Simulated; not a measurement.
# doublet [C4H4O2]+: levels of theory compared

Wanted: a comparison of 6 runs (U-wB97X/6-31G*, UB2PLYP/6-31G*, UHSE06/6-31G*, UPBE-QIDH/6-31G*, RPA@PBE0/6-31G*, UCCSD(T)/6-31G*) of doublet [C4H4O2]+. 

Program for the calculation: unnamed code.

53 further runs of the same task are left out: 53 set aside as unsound or not needed. Runs told in other sessions of the task aren't counted.

### 1 The molecule

The species is [C4H4O2]+ (10 atoms), meant as a doublet with charge +1. SMILES of the parent species: `C=C1CC(=O)O1`. The shape is that of a PBE0-D4/def2-TZVP optimisation. That shape belongs to the parent species and isn't relaxed for this state.

Bond lengths: C1–C2 1.315 Å, C2–C3 1.499 Å, C3–C4 1.519 Å, C4–O5 1.179 Å, C2–O6 1.400 Å, C4–O6 1.385 Å, C1–H7 1.081 Å, C1–H8 1.082 Å, C3–H9 1.090 Å, C3–H10 1.090 Å. Some angles: C1–C2–C3 140.0°, C1–C2–O6 126.9°, C3–C2–O6 93.1°, C2–C3–C4 82.7°, C3–C4–O5 139.6°, C3–C4–O6 92.8°, O5–C4–O6 127.6°, C2–O6–C4 91.4°, C2–C1–H7 119.9°, C2–C1–H8 121.0°.

### 2 A single-point energy at U-wB97X/6-31G(d) (spherical functions) (run 1)

File in.yaml:

```yaml
crystal:
  periodic: [false, false, false]
  atoms:
    - symbol: C
      position_ang: [-0.423440, -1.698760, 0.331040]
    - symbol: C
      position_ang: [-0.251690, -0.429010, 0.037440]
    - symbol: C
      position_ang: [0.810580, 0.627660, 0.086270]
    - symbol: C
      position_ang: [-0.293510, 1.489720, -0.502350]
    - symbol: O
      position_ang: [-0.471460, 2.597690, -0.863070]
    - symbol: O
      position_ang: [-1.202150, 0.444380, -0.505290]
    - symbol: H
      position_ang: [0.393710, -2.270090, 0.748410]
    - symbol: H
      position_ang: [-1.373830, -2.186920, 0.161940]
    - symbol: H
      position_ang: [1.143130, 0.938730, 1.076680]
    - symbol: H
      position_ang: [1.668670, 0.486610, -0.571060]
basis:
  gaussian: {orbitals: 6-31G_st_-spherical.json}
total_charge: 1
magnetization: {spin_polarized: true, initial_magnetization: 1}
hamiltonian: {xc: {name: wB97X}}
accuracy: high
output: {orbitals: {seedname: orbitals}}
```

The basis set 6-31G* is read from a file made from the Basis Set Exchange's data (not shown).

On the command line:

```console
dft run in.yaml --threads 1 --pin off --max-ram 3480MiB --events-out events.jsonl --progress --plain --runs-dir runs
```

Output:

```text
Warning: RAYON_NUM_THREADS=1 ignored (pool sized by the plan → 1); use --threads N
Functional definition: wB97X
  name "wB97X"
  parameter omega = 0.3/bohr
  parameter cx = 0.157706
  parameter cx1 = 0.726479
  parameter cx2 = 1.04760
  parameter cx3 = -5.70635
  parameter cx4 = 13.2794
  parameter css1 = -4.33879
  parameter css2 = 18.2308
  parameter css3 = -31.7430
  parameter css4 = 17.2901
  parameter cos1 = 2.37031
  parameter cos2 = -11.3995
  parameter cos3 = 6.58405
  parameter cos4 = -3.78132
  exchange = spin_sum(e_x_unif_sr(omega)*poly(b97_u_x, 1 - cx, cx1, cx2, cx3, cx4)) + cx*exact_x_sr(omega)
      + exact_x_lr(omega)
  correlation = spin_sum(e_c_pw_same_spin*poly(b97_u_same, 1, css1, css2, css3, css4))
      + integral(e_c_pw_opposite_spin*poly(b97_u_opposite, 1, cos1, cos2, cos3, cos4))
2200 factors; integrals over basis functions are off by at most 8.8e-9 eV
351 factors; integrals over basis functions are off by at most 1.6e-9 eV
mean field evaluation 1: about -8286.5284 eV, gradient 4.3e1 eV
mean field evaluation 2: about -8283.2090 eV, gradient 5.6e1 eV
mean field evaluation 4: about -8293.8367 eV, gradient 1.9e0 eV
mean field evaluation 8: about -8294.0824 eV, gradient 2.0e-1 eV
mean field evaluation 16: about -8294.0836 eV, gradient 2.7e-3 eV
mean field evaluation 32: about -8294.0836 eV, gradient 5.6e-7 eV
mean field -8294.08361287 eV, -304.8019508411 hartree, gradient 8.2e-8 eV, S^2 0.760134; 2 other end points of the search recorded, 0 dependent functions left out
reference -8294.08361101 eV, -304.8019507727 hartree; 22, 21 occupied and 70, 71 virtual orbitals, 2200 factors
Total energy: -8294.08361101 eV, -304.8019507727 hartree
```

Wall time 77 s (1 thread of Arm Neoverse V1, shared host); peak memory 0.9 GiB.

### 3 A single-point energy at UB2PLYP/6-31G(d) (spherical functions) (run 2)

File molecule.yaml:

```yaml
crystal:
  periodic: [false, false, false]
  atoms:
    - {symbol: C, position_ang: [-0.423440, -1.698760, 0.331040]}
    - {symbol: C, position_ang: [-0.251690, -0.429010, 0.037440]}
    - {symbol: C, position_ang: [0.810580, 0.627660, 0.086270]}
    - {symbol: C, position_ang: [-0.293510, 1.489720, -0.502350]}
    - {symbol: O, position_ang: [-0.471460, 2.597690, -0.863070]}
    - {symbol: O, position_ang: [-1.202150, 0.444380, -0.505290]}
    - {symbol: H, position_ang: [0.393710, -2.270090, 0.748410]}
    - {symbol: H, position_ang: [-1.373830, -2.186920, 0.161940]}
    - {symbol: H, position_ang: [1.143130, 0.938730, 1.076680]}
    - {symbol: H, position_ang: [1.668670, 0.486610, -0.571060]}
basis:
  gaussian: {orbitals: 6-31G_st_-spherical.json}
total_charge: 1
magnetization: {spin_polarized: true, initial_magnetization: 1}
hamiltonian: {xc: {name: B2PLYP}}
correlation: {frozen_orbitals: {C: 1, H: 0, O: 1}}
accuracy: high
output: {orbitals: {seedname: orbitals}}
```

The basis set 6-31G* is read from a file made from the Basis Set Exchange's data (not shown).

On the command line:

```console
dft run molecule.yaml --threads 1 --pin off --max-ram 3480MiB --events-out events.jsonl --progress --plain --runs-dir runs
```

Output, cut to the lines that bear on the results:

```text
Warning: RAYON_NUM_THREADS=1 ignored (pool sized by the plan → 1); use --threads N
Functional definition: B2PLYP
  name "B2PLYP"
[...]
2200 factors; integrals over basis functions are off by at most 8.8e-9 eV
[...]
mean field -8280.54903970 eV, -304.3045644511 hartree, gradient 8.5e-8 eV, S^2 0.765025; 1 other end points of the search recorded, 0 dependent functions left out
6 core orbitals not correlated: weight in the atoms' cores, before any rotation towards them, 1.000 or more for the frozen orbitals, at most 0.000 for the correlated occupied ones
reference -8280.54906088 eV, -304.3045652298 hartree; 16, 15 occupied and 70, 71 virtual orbitals, 2200 factors
second order -27.64020728 eV of doubles, -0.00000000 eV of singles
Total energy: -8288.01191685 eV, -304.5788201280 hartree
```

It took 26 s on 1 thread of Arm Neoverse V1, shared host; peak memory 0.46 GiB.

Runs 3 to 5 aren't shown in full; the table further down has their settings and results.

### 4 A single-point energy at UCCSD(T)/6-31G(d) (spherical functions) (run 6)

File job.yaml:

```yaml
crystal:
  periodic: [false, false, false]
  atoms:
    - {symbol: C, position_ang: [-0.423440, -1.698760, 0.331040]}
    - {symbol: C, position_ang: [-0.251690, -0.429010, 0.037440]}
    - {symbol: C, position_ang: [0.810580, 0.627660, 0.086270]}
    - {symbol: C, position_ang: [-0.293510, 1.489720, -0.502350]}
    - {symbol: O, position_ang: [-0.471460, 2.597690, -0.863070]}
    - {symbol: O, position_ang: [-1.202150, 0.444380, -0.505290]}
    - {symbol: H, position_ang: [0.393710, -2.270090, 0.748410]}
    - {symbol: H, position_ang: [-1.373830, -2.186920, 0.161940]}
    - {symbol: H, position_ang: [1.143130, 0.938730, 1.076680]}
    - {symbol: H, position_ang: [1.668670, 0.486610, -0.571060]}
basis:
  gaussian: {orbitals: 6-31G_st_-spherical.json}
total_charge: 1
magnetization: {spin_polarized: true, initial_magnetization: 1}
correlation: {method: ccsd_t, frozen_orbitals: {C: 1, H: 0, O: 1}}
accuracy: high
scf: {omitted_lower_state_checks: [cluster_reference, increment]}
```

The basis set 6-31G* is read from a file made from the Basis Set Exchange's data (not shown).

On the command line:

```console
dft run job.yaml --threads 1 --pin off --max-ram 3480MiB --events-out events.jsonl --progress --plain --runs-dir runs
```

Output:

```text
Warning: RAYON_NUM_THREADS=1 ignored (pool sized by the plan → 1); use --threads N
[... 13 lines left out ...]
6 core orbitals not correlated: weight in the atoms' cores, before any rotation towards them, 1.000 or more for the frozen orbitals, at most 0.000 for the correlated occupied ones
[... 32 lines left out ...]
Total energy: -8273.40343550 eV, -304.0419683404 hartree
Checks for a lower state left out: cluster_reference, increment
```

Wall time 2.8 min (1 thread of Arm Neoverse V1, shared host); peak memory 1.3 GiB.

### 5 Overview of the runs

```
run                                   level  frozen core orbitals  energy (Eh)  HOMO energy (eV)  LUMO energy (eV)   ⟨S²⟩  wall time
  1    U-wB97X/6-31G* (spherical functions)                     –  -304.801951            -16.55             -9.68  0.760       77 s
  2    UB2PLYP/6-31G* (spherical functions)                     6  -304.578820            -15.62            -10.29  0.765       26 s
  3     UHSE06/6-31G* (spherical functions)                     –  -304.528163            -13.81            -12.21  0.760       24 s
  4  UPBE-QIDH/6-31G* (spherical functions)                     6  -304.401591            -16.74             -9.60  0.766       25 s
  5   RPA@PBE0/6-31G* (spherical functions)                     6  -304.273744                 –                 –  0.760       38 s
  6   UCCSD(T)/6-31G* (spherical functions)                     6  -304.041968                 –                 –  0.768    2.8 min
```

### 6 Outcome

| quantity | value |
| --- | --- |
| run 6: total energy | -304.04197 Eh |
| run 6: correlation energy (6 core orbitals frozen) | -877.3 mEh |
| run 6: (T) correction | -31.45 mEh |
| run 6: ⟨S²⟩ of the reference determinant | 0.768 |
| run 6: T1 diagnostic | 0.027 |

**Reading.** Totals of different functionals can't be ranked against each other. All runs together took 5.9 min, the longest 2.8 min.
